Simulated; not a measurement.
CF, multiplicity 2 (the spin of the measured ground state), most abundant isotopes (12.0000 and 18.9984 u). Constants from fifth-degree fits in 1/R to seven points on the lowest solution found; no spin–orbit coupling, no relativity up to Kr; ω_e x_e and α_e move by some per cent with the fit.

Correlated levels freeze the cores.

Codes used: the program with Gaussian orbitals.

Total energies (hartree; each atom in its lowest state at that level) and vibrational constants (cm⁻¹):

```csv
level,E(CF) at r_e,E(C),E(F),ω_e,ω_e x_e
PBE/def2-TZVPP,-137.696498,-37.795970,-99.669123,1258,10
B3LYP/def2-TZVPP,-137.842709,-37.859478,-99.770147,1299,11
wB97M-V/def2-TZVPP,-137.806460,-37.846388,-99.745271,1333,10
CCSD(T)/def2-QZVPP,-137.645279,-37.786508,-99.651180,1308,11
```

Q: Work out D_e and D₀ in eV.

A: 
D_e = E(C) + E(F) − E(molecule), times 27.2114 eV; D₀ = D_e − (ω_e/2 − ω_e x_e/4)/8065.54.
- PBE/def2-TZVPP: D_e = 6.297, zero point 0.078, D₀ = 6.219 eV
- B3LYP/def2-TZVPP: D_e = 5.798, zero point 0.080, D₀ = 5.718 eV
- wB97M-V/def2-TZVPP: D_e = 5.845, zero point 0.082, D₀ = 5.763 eV
- CCSD(T)/def2-QZVPP: D_e = 5.649, zero point 0.081, D₀ = 5.568 eV
No counterpoise correction is made.
